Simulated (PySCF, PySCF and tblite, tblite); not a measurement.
# C4H9N: a scan of pyramidal angle, part 4 of 4

PySCF and tblite. Atoms count from 0.

## 19. Couplings, coordinate held at -48.6: B3LYP/pcJ-1+6-31G*

The job: settings as JSON, then the geometry in Å.

```
{"job": {"kind": "j", "xc": "B3LYP", "basis": {"default": "6-31G*", "H": "pcJ-1", "N": "pcJ-1"}, "nuclei": ["H", "N"], "every": 1, "pop": false}, "charge": 0, "multiplicity": 1}
C     -1.485721     0.566235     0.110147
C     -0.619663    -0.447734    -0.597332
C      0.222851    -1.401405     0.157628
N      0.823610    -0.364576    -0.647573
C      1.512022     0.713089     0.018323
H     -2.485277     0.157253     0.243516
H     -1.562995     1.477354    -0.481442
H     -1.087167     0.818928     1.089259
H     -1.043465    -0.795975    -1.536101
H      0.257081    -1.299356     1.238228
H      0.357290    -2.413079    -0.200375
H      2.571703     0.457367     0.064590
H      1.400878     1.620821    -0.575260
H      1.161332     0.911757     1.039098
```

The log of the run:

```text
coarse grid: 10992 points
cycle   1  E = -212.5429429647  dE =  5.362e-01  |g| = 3.888e-01  |ddm| = 2.944e+00
cycle   2  E = -212.5359041189  dE =  7.039e-03  |g| = 4.312e-01  |ddm| = 8.386e-01
cycle   3  E = -212.5838663496  dE = -4.796e-02  |g| = 6.835e-02  |ddm| = 4.393e-01
cycle   4  E = -212.5845635949  dE = -6.972e-04  |g| = 3.115e-02  |ddm| = 6.053e-02
cycle   5  E = -212.5847548920  dE = -1.913e-04  |g| = 6.397e-03  |ddm| = 2.487e-02
cycle   6  E = -212.5847631196  dE = -8.228e-06  |g| = 1.378e-03  |ddm| = 6.979e-03
final grid: 104176 points
cycle   7  E = -212.5596213649  dE = -4.626e-05  |g| = 7.264e-03  |ddm| = 2.396e-02
cycle   8  E = -212.5596158458  dE =  5.519e-06  |g| = 8.577e-03  |ddm| = 1.421e-02
cycle   9  E = -212.5596351505  dE = -1.930e-05  |g| = 4.919e-04  |ddm| = 8.013e-03
cycle  10  E = -212.5596351908  dE = -4.025e-08  |g| = 2.610e-04  |ddm| = 6.217e-04
cycle  11  E = -212.5596352069  dE = -1.619e-08  |g| = 3.587e-05  |ddm| = 2.264e-04
cycle  12  E = -212.5596352072  dE = -2.731e-10  |g| = 7.454e-06  |ddm| = 4.226e-05
converged SCF energy = -212.5596352072

Indirect spin-spin couplings (Hz)
  i      j    bonds     total        FC       PSO       DSO        SD
  3 N    5 H    3     -2.128    -2.240    -0.061     0.195    -0.022
  3 N    6 H    3     -0.281    -0.229    -0.078     0.056    -0.030
  3 N    7 H    3     -0.820    -0.876    -0.034     0.035     0.055
  3 N    8 H    2     -8.790    -8.762    -0.212     0.066     0.118
  3 N    9 H    2      0.372     0.549    -0.321     0.139     0.004
  3 N   10 H    2     -6.610    -6.480    -0.324     0.105     0.090
  3 N   11 H    2     -4.927    -4.922    -0.033     0.026     0.001
  3 N   12 H    2     -2.035    -1.967    -0.092     0.031    -0.008
  3 N   13 H    2     -0.953    -0.783    -0.246     0.092    -0.016
  5 H    6 H    2    -14.804   -14.304     2.187    -2.687         -
  5 H    7 H    2    -14.806   -14.295     2.046    -2.556         -
  5 H    8 H    3      3.008     3.133     0.271    -0.396         -
  5 H    9 H    4     -0.471    -0.261     0.271    -0.480         -
  5 H   10 H    4     -0.283     0.110     0.764    -1.157         -
  5 H   11 H    5     -0.606    -0.165     1.180    -1.621         -
  5 H   12 H    5     -0.378    -0.002     0.905    -1.281         -
  5 H   13 H    5     -0.370    -0.065     0.670    -0.975         -
  6 H    7 H    2    -13.398   -12.894     2.020    -2.525         -
  6 H    8 H    3      2.429     2.674     0.429    -0.674         -
  6 H    9 H    4     -1.006    -0.519     1.058    -1.544         -
  6 H   10 H    4      0.935     1.494     1.380    -1.939         -
  6 H   11 H    5     -0.300     0.071     0.928    -1.299         -
  6 H   12 H    5      0.307     0.061    -0.742     0.988         -
  7 H    8 H    3     12.659    13.623     1.898    -2.862         -
  7 H   10 H    4     -0.630    -0.115     1.141    -1.656         -
  7 H   11 H    5     -0.198     0.101     0.728    -1.027         -
  7 H   13 H    5      0.639    -0.121    -2.012     2.771         -
  8 H    9 H    3      2.042     2.949     1.994    -2.902         -
  8 H   10 H    3      4.654     4.739     0.273    -0.358         -
  8 H   11 H    4     -1.202    -0.805     1.560    -1.956         -
  8 H   12 H    4      0.172     0.455     0.806    -1.089         -
  9 H   10 H    2     -0.356     0.393     2.115    -2.863         -
  9 H   11 H    4     -0.431    -0.267     0.361    -0.524         -
  9 H   12 H    4     -1.213    -0.754     1.244    -1.704         -
  9 H   13 H    4      0.186    -0.328    -1.244     1.758         -
 10 H   12 H    4     -0.188     0.276     1.654    -2.117         -
 10 H   13 H    4     -0.891    -0.411     1.261    -1.741         -
 11 H   12 H    2    -14.813   -14.134     1.909    -2.588         -
 11 H   13 H    2    -11.818   -11.202     1.796    -2.412         -
 12 H   13 H    2    -11.628   -11.009     1.772    -2.391         -
```

Run time: 27 s. Hardware: 1 thread of Arm Neoverse N1, shared host; peak memory 0.77 GiB.

Key values: HOMO -6.04 eV, LUMO 1.41 eV; dipole 1.38 D.

## 20. Couplings, coordinate held at -18.5: B3LYP/pcJ-1+6-31G*

The job: settings as JSON, then the geometry in Å.

```
{"job": {"kind": "j", "xc": "B3LYP", "basis": {"default": "6-31G*", "H": "pcJ-1", "N": "pcJ-1"}, "nuclei": ["H", "N"], "every": 1, "pop": false}, "charge": 0, "multiplicity": 1}
C     -1.686055     0.519988    -0.002490
C     -0.610201    -0.383131    -0.571662
C      0.094608    -1.366187     0.324215
N      0.731653    -0.229337    -0.198514
C      1.771447     0.707763     0.018641
H     -2.659785     0.040839    -0.076816
H     -1.719422     1.457356    -0.555582
H     -1.481996     0.742526     1.042391
H     -0.791824    -0.670726    -1.609523
H     -0.193630    -1.390007     1.376909
H      0.400476    -2.336371    -0.061722
H      2.554501     0.608406    -0.745940
H      1.383886     1.731363    -0.017520
H      2.228436     0.555995     1.001398
```

The log of the run:

```text
coarse grid: 10992 points
cycle   1  E = -212.5212526376  dE =  6.055e-01  |g| = 3.982e-01  |ddm| = 3.002e+00
cycle   2  E = -212.5028910899  dE =  1.836e-02  |g| = 4.958e-01  |ddm| = 9.366e-01
cycle   3  E = -212.5636769370  dE = -6.079e-02  |g| = 6.822e-02  |ddm| = 5.310e-01
cycle   4  E = -212.5644218117  dE = -7.449e-04  |g| = 2.965e-02  |ddm| = 6.669e-02
cycle   5  E = -212.5646004056  dE = -1.786e-04  |g| = 4.810e-03  |ddm| = 2.414e-02
cycle   6  E = -212.5646050476  dE = -4.642e-06  |g| = 1.344e-03  |ddm| = 6.043e-03
final grid: 104176 points
cycle   7  E = -212.5394744744  dE = -4.122e-05  |g| = 6.837e-03  |ddm| = 2.156e-02
cycle   8  E = -212.5394687828  dE =  5.692e-06  |g| = 8.321e-03  |ddm| = 1.460e-02
cycle   9  E = -212.5394866608  dE = -1.788e-05  |g| = 7.977e-04  |ddm| = 8.430e-03
cycle  10  E = -212.5394867720  dE = -1.111e-07  |g| = 2.915e-04  |ddm| = 7.380e-04
cycle  11  E = -212.5394867878  dE = -1.585e-08  |g| = 6.933e-05  |ddm| = 2.342e-04
cycle  12  E = -212.5394867889  dE = -1.066e-09  |g| = 1.613e-05  |ddm| = 7.382e-05
cycle  13  E = -212.5394867890  dE = -5.866e-11  |g| = 3.193e-06  |ddm| = 1.727e-05
converged SCF energy = -212.5394867890

Indirect spin-spin couplings (Hz)
  i      j    bonds     total        FC       PSO       DSO        SD
  3 N    5 H    3     -4.796    -4.952    -0.017     0.187    -0.015
  3 N    6 H    3     -1.039    -1.013    -0.044     0.051    -0.032
  3 N    7 H    3     -0.677    -0.703     0.033    -0.017     0.010
  3 N    8 H    2     -3.940    -3.917    -0.187     0.094     0.070
  3 N    9 H    2      0.483     0.569    -0.230     0.132     0.011
  3 N   10 H    2     -3.259    -3.178    -0.263     0.116     0.066
  3 N   11 H    2     -4.446    -4.491    -0.016     0.033     0.029
  3 N   12 H    2      1.879     2.015    -0.149     0.035    -0.023
  3 N   13 H    2      2.048     2.181    -0.145     0.038    -0.027
  5 H    6 H    2    -14.374   -13.875     2.229    -2.728         -
  5 H    7 H    2    -13.949   -13.393     2.099    -2.655         -
  5 H    8 H    3      1.374     1.524     0.356    -0.506         -
  5 H    9 H    4     -0.429    -0.267     0.169    -0.331         -
  5 H   11 H    5     -0.422    -0.062     1.032    -1.392         -
  5 H   13 H    5     -0.190     0.154     0.922    -1.266         -
  6 H    7 H    2    -13.674   -13.161     2.066    -2.578         -
  6 H    8 H    3      2.372     2.589     0.401    -0.619         -
  6 H    9 H    4     -0.855    -0.358     1.073    -1.570         -
  6 H   10 H    4      0.949     1.492     1.372    -1.915         -
  6 H   11 H    5     -0.334    -0.127     0.543    -0.750         -
  6 H   13 H    5     -0.283    -0.032     0.644    -0.895         -
  7 H    8 H    3     10.687    11.632     1.928    -2.873         -
  7 H    9 H    4      0.257    -0.164    -1.074     1.495         -
  7 H   10 H    4     -0.523    -0.040     1.197    -1.679         -
  7 H   11 H    5     -0.354    -0.060     0.920    -1.214         -
  8 H    9 H    3     -0.743     0.097     1.950    -2.790         -
  8 H   10 H    3      1.785     1.907     0.274    -0.396         -
  8 H   11 H    4      2.379     2.559     0.614    -0.794         -
  8 H   12 H    4     -0.296    -0.027     0.808    -1.077         -
  8 H   13 H    4      1.148     1.581     1.579    -2.011         -
  9 H   10 H    2      5.637     6.349     2.061    -2.773         -
  9 H   11 H    4      1.416     1.827     1.334    -1.745         -
  9 H   12 H    4     -0.349    -0.053     0.886    -1.183         -
  9 H   13 H    4      1.290     1.259    -0.090     0.120         -
 10 H   11 H    4      1.598     1.812     0.671    -0.885         -
 10 H   12 H    4      1.072     1.519     1.582    -2.028         -
 10 H   13 H    4     -0.459    -0.198     0.761    -1.022         -
 11 H   12 H    2    -11.087   -10.425     1.907    -2.568         -
 11 H   13 H    2    -11.539   -10.864     1.930    -2.605         -
 12 H   13 H    2    -16.157   -15.497     1.851    -2.512         -
```

It took 28 s on 1 thread of Arm Neoverse N1, shared host; peak memory 0.77 GiB.

Key values: HOMO -5.24 eV, LUMO 1.39 eV; dipole 0.55 D.

## 21. Couplings, coordinate held at 18.8: B3LYP/pcJ-1+6-31G*

The job: settings as JSON, then the geometry in Å.

```
{"job": {"kind": "j", "xc": "B3LYP", "basis": {"default": "6-31G*", "H": "pcJ-1", "N": "pcJ-1"}, "nuclei": ["H", "N"], "every": 1, "pop": false}, "charge": 0, "multiplicity": 1}
C     -1.804138     0.479506    -0.009577
C     -0.597908    -0.292647    -0.491953
C      0.094209    -1.301176     0.387365
N      0.643850    -0.040062     0.104204
C      1.854254     0.680262    -0.016033
H     -2.717965    -0.060674    -0.247074
H     -1.842626     1.454124    -0.492343
H     -1.746170     0.627401     1.065054
H     -0.630370    -0.525366    -1.563143
H     -0.267224    -1.470121     1.398327
H      0.506655    -2.196327    -0.082952
H      2.477862     0.386281    -0.882731
H      1.620301     1.742313    -0.110862
H      2.442497     0.532230     0.890911
```

The log of the run:

```text
coarse grid: 10992 points
cycle   1  E = -212.5239864396  dE =  6.083e-01  |g| = 4.007e-01  |ddm| = 3.000e+00
cycle   2  E = -212.5034703168  dE =  2.052e-02  |g| = 5.050e-01  |ddm| = 9.384e-01
cycle   3  E = -212.5668292583  dE = -6.336e-02  |g| = 6.948e-02  |ddm| = 5.507e-01
cycle   4  E = -212.5675970807  dE = -7.678e-04  |g| = 3.062e-02  |ddm| = 6.869e-02
cycle   5  E = -212.5677885363  dE = -1.915e-04  |g| = 3.728e-03  |ddm| = 2.437e-02
cycle   6  E = -212.5677909567  dE = -2.420e-06  |g| = 1.788e-03  |ddm| = 4.774e-03
final grid: 104176 points
cycle   7  E = -212.5427009809  dE = -3.965e-05  |g| = 6.851e-03  |ddm| = 2.073e-02
cycle   8  E = -212.5426948638  dE =  6.117e-06  |g| = 8.394e-03  |ddm| = 1.488e-02
cycle   9  E = -212.5427132265  dE = -1.836e-05  |g| = 7.474e-04  |ddm| = 8.637e-03
cycle  10  E = -212.5427133255  dE = -9.894e-08  |g| = 2.873e-04  |ddm| = 7.190e-04
cycle  11  E = -212.5427133409  dE = -1.545e-08  |g| = 7.088e-05  |ddm| = 2.273e-04
cycle  12  E = -212.5427133421  dE = -1.115e-09  |g| = 1.377e-05  |ddm| = 7.244e-05
cycle  13  E = -212.5427133421  dE = -4.519e-11  |g| = 2.846e-06  |ddm| = 1.543e-05
converged SCF energy = -212.5427133421

Indirect spin-spin couplings (Hz)
  i      j    bonds     total        FC       PSO       DSO        SD
  3 N    5 H    3     -7.485    -7.634    -0.032     0.183    -0.003
  3 N    6 H    3     -0.967    -0.975    -0.011     0.040    -0.021
  3 N    7 H    3     -0.944    -0.911     0.017    -0.043    -0.006
  3 N    8 H    2      0.418     0.456    -0.173     0.119     0.017
  3 N    9 H    2     -3.730    -3.674    -0.227     0.108     0.063
  3 N   10 H    2      0.534     0.648    -0.263     0.139     0.011
  3 N   11 H    2      0.729     0.787    -0.128     0.067     0.003
  3 N   12 H    2     -0.394    -0.343    -0.059     0.016    -0.008
  3 N   13 H    2      0.289     0.347    -0.067     0.020    -0.012
  5 H    6 H    2    -14.163   -13.657     2.238    -2.743         -
  5 H    7 H    2    -13.480   -12.900     2.124    -2.704         -
  5 H    8 H    3      1.457     1.597     0.325    -0.465         -
  5 H    9 H    4     -0.398    -0.219     0.235    -0.414         -
  5 H   11 H    5     -0.385    -0.065     0.922    -1.242         -
  6 H    7 H    2    -14.024   -13.491     2.078    -2.612         -
  6 H    8 H    3      2.192     2.411     0.427    -0.646         -
  6 H    9 H    4     -1.089    -0.591     1.098    -1.596         -
  6 H   10 H    4      0.222     0.757     1.351    -1.887         -
  6 H   11 H    5     -0.304    -0.110     0.537    -0.731         -
  7 H    8 H    3      9.936    10.879     1.936    -2.878         -
  7 H    9 H    4      0.191    -0.176    -0.944     1.310         -
  7 H   10 H    4     -0.638    -0.159     1.210    -1.689         -
  7 H   11 H    5     -0.333    -0.049     0.991    -1.275         -
  8 H    9 H    3     -0.551     0.281     1.955    -2.787         -
  8 H   10 H    3      2.890     2.964     0.100    -0.174         -
  8 H   11 H    4      2.654     2.671     0.081    -0.097         -
  8 H   12 H    4     -0.161     0.047     0.645    -0.853         -
  8 H   13 H    4     -0.260     0.168     1.458    -1.886         -
  9 H   10 H    2      5.165     5.886     2.075    -2.796         -
  9 H   11 H    4      2.219     2.630     1.357    -1.769         -
  9 H   12 H    4     -0.969    -0.616     1.247    -1.600         -
  9 H   13 H    4      1.332     1.454     0.341    -0.463         -
 10 H   11 H    4      2.577     2.636     0.169    -0.228         -
 10 H   12 H    4     -0.183     0.264     1.486    -1.933         -
 10 H   13 H    4     -0.228    -0.018     0.617    -0.826         -
 11 H   12 H    2    -10.798   -10.146     1.884    -2.536         -
 11 H   13 H    2    -11.282   -10.623     1.897    -2.556         -
 12 H   13 H    2    -15.742   -15.017     1.926    -2.652         -
```

Run time: 28 s. Hardware: 1 thread of Arm Neoverse N1, shared host; peak memory 0.77 GiB.

Key values: HOMO -5.35 eV, LUMO 1.49 eV; dipole 0.26 D.

## 22. Couplings, coordinate held at 49.1: B3LYP/pcJ-1+6-31G*

The job: settings as JSON, then the geometry in Å.

```
{"job": {"kind": "j", "xc": "B3LYP", "basis": {"default": "6-31G*", "H": "pcJ-1", "N": "pcJ-1"}, "nuclei": ["H", "N"], "every": 1, "pop": false}, "charge": 0, "multiplicity": 1}
C     -1.892050     0.412043    -0.029508
C     -0.523715    -0.114569    -0.374334
C      0.131173    -1.155827     0.451097
N      0.557672     0.220645     0.516572
C      1.834269     0.564485    -0.052174
H     -2.662442    -0.238888    -0.439516
H     -2.025829     1.411933    -0.437182
H     -2.002501     0.460444     1.049865
H     -0.302441    -0.137058    -1.442142
H     -0.366322    -1.526489     1.336683
H      0.772258    -1.879119    -0.044478
H      2.071720    -0.007000    -0.962201
H      1.831689     1.626830    -0.296520
H      2.610287     0.378693     0.690761
```

The log of the run:

```text
coarse grid: 10992 points
cycle   1  E = -212.5465295155  dE =  5.401e-01  |g| = 3.949e-01  |ddm| = 2.939e+00
cycle   2  E = -212.5351351930  dE =  1.139e-02  |g| = 4.551e-01  |ddm| = 8.694e-01
cycle   3  E = -212.5887779655  dE = -5.364e-02  |g| = 7.012e-02  |ddm| = 4.833e-01
cycle   4  E = -212.5894892198  dE = -7.113e-04  |g| = 3.375e-02  |ddm| = 6.309e-02
cycle   5  E = -212.5897175546  dE = -2.283e-04  |g| = 4.647e-03  |ddm| = 2.600e-02
cycle   6  E = -212.5897212930  dE = -3.738e-06  |g| = 1.844e-03  |ddm| = 5.210e-03
final grid: 104176 points
cycle   7  E = -212.5646256738  dE = -4.042e-05  |g| = 7.301e-03  |ddm| = 1.918e-02
cycle   8  E = -212.5646191573  dE =  6.517e-06  |g| = 8.841e-03  |ddm| = 1.520e-02
cycle   9  E = -212.5646396472  dE = -2.049e-05  |g| = 6.317e-04  |ddm| = 8.683e-03
cycle  10  E = -212.5646397190  dE = -7.180e-08  |g| = 2.764e-04  |ddm| = 6.574e-04
cycle  11  E = -212.5646397346  dE = -1.568e-08  |g| = 6.079e-05  |ddm| = 2.095e-04
cycle  12  E = -212.5646397354  dE = -7.259e-10  |g| = 1.660e-05  |ddm| = 5.802e-05
converged SCF energy = -212.5646397354

Indirect spin-spin couplings (Hz)
  i      j    bonds     total        FC       PSO       DSO        SD
  3 N    5 H    3     -6.660    -6.766    -0.075     0.180    -0.000
  3 N    6 H    3      0.026    -0.005     0.006     0.046    -0.020
  3 N    7 H    3     -1.976    -1.922    -0.010    -0.066     0.022
  3 N    8 H    2      0.527     0.616    -0.215     0.126     0.001
  3 N    9 H    2     -7.129    -7.022    -0.295     0.095     0.093
  3 N   10 H    2      0.230     0.435    -0.348     0.146    -0.002
  3 N   11 H    2     -0.639    -0.461    -0.257     0.094    -0.014
  3 N   12 H    2     -3.222    -3.195    -0.054     0.032    -0.005
  3 N   13 H    2     -2.911    -2.879    -0.059     0.035    -0.007
  5 H    6 H    2    -13.825   -13.300     2.237    -2.763         -
  5 H    7 H    2    -13.884   -13.309     2.132    -2.707         -
  5 H    8 H    3      1.302     1.528     0.432    -0.658         -
  5 H    9 H    4     -0.376    -0.240     0.137    -0.273         -
  5 H   10 H    4     -0.310     0.085     0.744    -1.138         -
  5 H   11 H    5     -0.355    -0.085     0.765    -1.036         -
  5 H   12 H    5     -0.210     0.100     0.850    -1.160         -
  5 H   13 H    5      0.439     0.776     1.073    -1.410         -
  6 H    7 H    2    -14.201   -13.644     2.073    -2.631         -
  6 H    8 H    3      3.354     3.518     0.315    -0.479         -
  6 H    9 H    4     -1.134    -0.621     1.144    -1.656         -
  6 H   10 H    4      0.297     0.841     1.348    -1.892         -
  7 H    8 H    3     10.699    11.659     1.923    -2.883         -
  7 H   10 H    4     -0.749    -0.232     1.239    -1.756         -
  7 H   13 H    5     -0.185    -0.005     0.810    -0.990         -
  8 H    9 H    3      1.980     2.873     1.983    -2.875         -
  8 H   10 H    3      6.504     6.544     0.076    -0.116         -
  8 H   12 H    4     -0.327    -0.274     0.100    -0.153         -
  8 H   13 H    4     -1.203    -0.738     1.299    -1.764         -
  9 H   10 H    2     -0.151     0.607     2.128    -2.886         -
  9 H   11 H    4     -0.782    -0.285     1.370    -1.866         -
  9 H   12 H    4     -0.269     0.179     1.630    -2.079         -
 10 H   11 H    4      0.164    -0.265    -1.001     1.429         -
 10 H   12 H    4     -1.272    -0.783     1.338    -1.828         -
 10 H   13 H    4     -0.385    -0.308     0.145    -0.223         -
 11 H   12 H    2    -11.590   -10.938     1.837    -2.488         -
 11 H   13 H    2    -11.587   -10.931     1.847    -2.503         -
 12 H   13 H    2    -14.343   -13.641     1.956    -2.658         -
```

Wall time 27 s (1 thread of Arm Neoverse N1, shared host); peak memory 0.77 GiB.

In short: HOMO -6.23 eV, LUMO 1.58 eV; dipole 1.16 D.

## 23. The scan in numbers

The job: settings as JSON, then the geometry in Å.

```
{"job": {"smiles": "CC1CN1C", "charge": 0, "mult": 1, "motion": "pyramidal angle", "what": "nitrogen in a small ring", "atoms": [3], "drives": [{"terms": [["t", [1, 2, 4, 3], 0.3333333333333333], ["t", [2, 4, 1, 3], 0.3333333333333333], ["t", [4, 1, 2, 3], 0.3333333333333333]], "values": [-1.3, -1, -0.7, -0.35, 0, 0.35, 0.7, 1, 1.3], "scaled": true}], "study": "scan", "seed": 640, "jobs": [{"kind": "nmr", "xc": "PBE0", "basis": "pcSseg-1", "every": 1}, {"kind": "j", "xc": "B3LYP", "basis": {"default": "6-31G*", "H": "pcJ-1", "N": "pcJ-1"}, "nuclei": ["H", "N"], "every": 1}], "xc": "PBE0", "basis": "pcSseg-1", "kind": "scan"}, "charge": 0, "multiplicity": 1}
C     -1.894632     0.409668    -0.026301
C     -0.526632    -0.116091    -0.374467
C      0.129561    -1.157825     0.449003
N      0.555600     0.218716     0.515980
C      1.832333     0.564459    -0.051524
H     -2.665388    -0.238982    -0.438743
H     -2.029147     1.410592    -0.431019
H     -2.006030     0.454065     1.053213
H     -0.307961    -0.135857    -1.442781
H     -0.367860    -1.529310     1.334175
H      0.771182    -1.880547    -0.046273
H      2.074028    -0.007765    -0.959915
H      1.827361     1.626533    -0.297300
H      2.606906     0.381871     0.693785
```

The log of the run:

```text
coordinate    xTB      DFT (kcal/mol)
   -54.40    5.729    6.028
   -48.60    1.480    2.733
   -37.20    6.947    9.198
   -18.50   14.207   15.849
     0.20   15.849   17.040
    18.80   12.910   13.873
    37.50    4.740    5.482
    49.10    0.000    0.000
    54.90    3.758    2.580
```

Shieldings (ppm) of atoms that vary much, hydrogens weighed ten times:

```
coordinate (°)  DFT energy (kcal/mol)    H11    H13     C4     N3     H8
         -54.4                   6.03  28.73  30.69  140.3  243.4  30.00
         -48.6                   2.73  28.67  30.22  146.4  238.0  29.92
         -37.2                   9.20  28.13  29.22  152.6  243.4  29.67
         -18.5                  15.85  28.09  28.61  154.7  246.7  29.41
           0.2                  17.04  28.32  28.36  154.5  245.1  29.43
          18.8                  13.87  28.78  28.33  152.8  238.5  29.71
          37.5                   5.48  29.68  28.54  147.9  230.0  30.30
          49.1                   0.00  30.68  28.76  139.3  231.1  30.78
          54.9                   2.58  31.18  28.83  132.0  237.4  30.76
```

Couplings (Hz) that vary most among those listed at every point:

```csv
coordinate (°),N3–H8,N3–H11,H9–H10,N3–H9,N3–H10,N3–H5
-54.4,-7.7,-5.5,-2.4,0.3,-5.7,-1.8
-48.6,-8.8,-4.9,-0.4,0.4,-6.6,-2.1
-37.2,-7.9,-8.3,2.9,0.6,-6.8,-2.9
-18.5,-3.9,-4.4,5.6,0.5,-3.3,-4.8
0.2,-1.0,-1.0,6.1,-1.0,-0.6,-6.4
18.8,0.4,0.7,5.2,-3.7,0.5,-7.5
37.5,0.8,0.4,2.5,-6.7,0.5,-7.7
49.1,0.5,-0.6,-0.2,-7.1,0.2,-6.7
54.9,0.2,-0.8,-2.1,-6.4,0.0,-5.7
```

## 24. Summary of results

What follows sums up all 4 parts.

```
                   quantity                          value
energy range along the scan  DFT 17.04, xTB 15.85 kcal/mol
            range of σ(H11)             28.09 to 31.18 ppm
```

**Reading.** The coupling N3–H8 swings from -8.8 to 0.8 Hz along the coordinate. The DFT energy changes by 17.04 kcal/mol over the points computed, against kT of 0.59 kcal/mol at 298 K.
